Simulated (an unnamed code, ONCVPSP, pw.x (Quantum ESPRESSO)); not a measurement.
## Equation-of-state test of one ONCV potential (thorium)

Th (Z = 90), optimised norm-conserving Vanderbilt (ONCV), made with ONCVPSP 4.0.1.1 (patched build) (PBE, scalar-relativistic). Core [Xe] 4f14 5d10, reference 6s2 6p6 6d2 7s2. Waves: 6s+7s: rc 2.50 bohr, ncon 3, nbas 8, qcut 3.9 1/bohr, 2 projectors; 6p: rc 3.20 bohr, ncon 3, nbas 7, qcut 4.8 1/bohr, 2 projectors, debl 1.4 Ha; 6d: rc 4.00 bohr, ncon 3, nbas 8, qcut 4 1/bohr, 2 projectors, debl 3.1 Ha; f scattering state at 0.09 Ha: rc 3.25 bohr, ncon 4, nbas 8, qcut 3.5 1/bohr, 2 projectors, debl 3.5 Ha. Local part: polynomial inside 1.80 bohr (lpopt 5, dvloc0 0 Ha). Core correction: Teter function fitted to the true core (icmod 2), fcfact 0.55.

In the f channel the program set the typed energies aside and used -0.140, 3.360 Ha.

Atomic tests: cutoffs needed: 5.6 Ha and 7.7 Ha (the cutoffs (Ha) at which the residual kinetic energy of the hardest occupied pseudo-wave falls to 1 and 0.1 mHa per electron) The cutoffs count occupied waves only; projector 2 of the f channel, the hardest unoccupied one, needs 35 Ha at the loose tolerance.; ghost test: no bound ghost flagged; GHOST(+) flagged for s at 23.3 eV, f at 92.1 eV; largest excitation error: -29 meV (all-electron minus pseudo) for 6s2 6p6 6d3 7s0, out of 4 test configurations.

Crystal test: bcc Th in pw.x 7.5, no spin, 12³ k-points, Fermi–Dirac smearing 0.01 Ry, cutoffs 50/200 Ry. The reference is all-electron LAPW (unnamed code) with the same functional, mesh and smearing; V0 and B0 come from Birch–Murnaghan fits to the pressures at five volumes. Errors are pseudo minus all-electron; Δ is the rms difference of the E(V) curves that follow from these fits, minima aligned, over ±6 % about the mean V0. Mesh and smearing are coarse, so the numbers serve the comparison and aren't converged zero-temperature values; the lattice is a test structure that the element need not adopt.

All-electron: a0 = 4.029 Å (V0 = 32.69 Å³/atom), B0 = 58.8 GPa.

Question: How far does the potential miss the all-electron equation of state?

Answer: mean pressure error (GPa): +12.63. The pressure does not cross zero within the volumes sampled, so no fit is given. The largest radius (4.00 bohr) exceeds half the bond length (3.30 bohr), so the spheres overlap, which is one possible source of error among others. This is a poor potential for the solid. The generator flags a localised state at positive energy (s at 23 eV). 

```tsv
V (Å³/atom)	P all-electron (GPa)	P pseudo (GPa)
31.235	2.92	18.74
32.057	1.19	15.19
32.879	-0.33	12.09
33.701	-1.69	9.36
34.523	-2.89	6.96
```

Question: At the middle volume, how do free energy and pressure move when the wave cutoff is lowered (ecutrho kept at four times it)?

Answer:

```csv
cutoff (Ry),shift of F (meV/atom),shift of P (GPa)
22,+219.9,+2.97
30,+119.4,-0.24
40,+62.3,+0.40
```

Input at the middle volume:

```
&control
  calculation='scf', prefix='x', pseudo_dir='./', outdir='./tmp', tstress=.true., disk_io='none'
/
&system
  ibrav=0, nat=1, ntyp=1, ecutwfc=50, ecutrho=200, nbnd=14,
  occupations='smearing', smearing='fd', degauss=0.01
/
&electrons
  conv_thr=1e-09, mixing_beta=0.4, electron_maxstep=70
/
ATOMIC_SPECIES
Th 1.0 Th.UPF
CELL_PARAMETERS angstrom
  -2.01814734 2.01814734 2.01814734
  2.01814734 -2.01814734 2.01814734
  2.01814734 2.01814734 -2.01814734
ATOMIC_POSITIONS crystal
Th 0.0000 0.0000 0.0000
K_POINTS automatic
12 12 12 0 0 0
```

```bash
pw.x < Th.scf.in > Th.scf.out
```

Lines of the output:

```
Message from routine setup:
     using ibrav=0 with symmetry is DISCOURAGED, use correct ibrav instead
     lattice parameter (alat)  =       6.6056  a.u.
     unit-cell volume          =     221.8785 (a.u.)^3
     number of electrons       =        12.00
     number of Kohn-Sham states=           14
     kinetic-energy cutoff     =      50.0000  Ry
     charge density cutoff     =     200.0000  Ry
     scf convergence threshold =      1.0E-09
     Exchange-correlation= PBE
     number of k points=    72  Fermi-Dirac smearing, width (Ry)=  0.0100
     iteration #  1     ecut=    50.00 Ry     beta= 0.40
     c_bands:  3 eigenvalues not converged
     c_bands:  2 eigenvalues not converged
     c_bands:  4 eigenvalues not converged
     c_bands:  3 eigenvalues not converged
     c_bands:  2 eigenvalues not converged
     c_bands:  4 eigenvalues not converged
     c_bands:  1 eigenvalues not converged
     total energy              =     -94.74800962 Ry
     estimated scf accuracy    <       0.00222301 Ry
     iteration #  2     ecut=    50.00 Ry     beta= 0.40
     total energy              =     -94.74810671 Ry
     estimated scf accuracy    <       0.00062415 Ry
     iteration #  3     ecut=    50.00 Ry     beta= 0.40
     total energy              =     -94.74820187 Ry
     estimated scf accuracy    <       0.00003239 Ry
     iteration #  4     ecut=    50.00 Ry     beta= 0.40
     total energy              =     -94.74821138 Ry
     estimated scf accuracy    <       0.00000180 Ry
     iteration #  5     ecut=    50.00 Ry     beta= 0.40
     total energy              =     -94.74821199 Ry
     estimated scf accuracy    <       0.00000015 Ry
     iteration #  6     ecut=    50.00 Ry     beta= 0.40
     total energy              =     -94.74821202 Ry
     estimated scf accuracy    <          4.8E-09 Ry
     iteration #  7     ecut=    50.00 Ry     beta= 0.40
     the Fermi energy is    15.1424 ev
!    total energy              =     -94.74821202 Ry
     estimated scf accuracy    <          4.1E-10 Ry
     smearing contrib. (-TS)   =      -0.00801120 Ry
     The total energy is F=E-TS. E is the sum of the following terms:
     one-electron contribution =       0.52481304 Ry
     hartree contribution      =       6.71326857 Ry
     xc contribution           =     -33.27291357 Ry
     ewald contribution        =     -68.70536886 Ry
     convergence has been achieved in   7 iterations
          total   stress  (Ry/bohr**3)                   (kbar)     P=      120.86
     Message from routine punch:
     Nothing written, as per user request (disk_io='none')
```

The run at the middle volume (72 k-points, 7 iterations) took about 22 s on one core of a shared host (Neoverse-V1, 32 threads, 247 GiB, load 16).
